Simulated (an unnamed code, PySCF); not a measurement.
System: cesium atom, Cs, charge 0, multiplicity 2.

Wanted: electron affinity (to the singlet state of charge -1; a negative value means that the extra electron is unbound and the number depends on the basis; each state is the SCF solution reached for its spin; for the singlet the Hartree-Fock reference is unstable and T1 is 0.040), in eV. Valence correlation only, unless marked. UHF or UKS for open shells. Spin-orbit coupling is left out. Frozen are the shells of the preceding noble gas and the d and f shells that filled before the atom's block. The outer core of K, Ca and their heavier congeners is not correlated, a term that matters for these elements. Past Kr the def2 sets carry scalar-relativistic core potentials. Anions need diffuse functions: def2-D sets add few. 

```
level                 program  electron affinity (eV)
--------------------  -------  ----------------------
HF/def2-SVPD          unnamed                   -0.13
HF/def2-QZVPPD        unnamed                   -0.09
r2SCAN/def2-TZVPD     unnamed                    0.36
B3LYP/def2-TZVPD      unnamed                    0.46
PBE0/def2-TZVPD       unnamed                    0.44
BHLYP/def2-TZVPD      unnamed                    0.33
M06-2X/def2-TZVPD       PySCF                    0.58
CAM-B3LYP/def2-TZVPD  unnamed                    0.39
wB97X-V/def2-TZVPD    unnamed                    0.35
MP2/def2-SVPD         unnamed                    0.19
MP2/def2-QZVPPD       unnamed                    0.25
CCSD/def2-TZVPPD      unnamed                    0.41
CCSD/def2-QZVPPD      unnamed                    0.43
CCSD(T)/def2-TZVPPD   unnamed                    0.41
```

The unnamed code is a first-principles code.
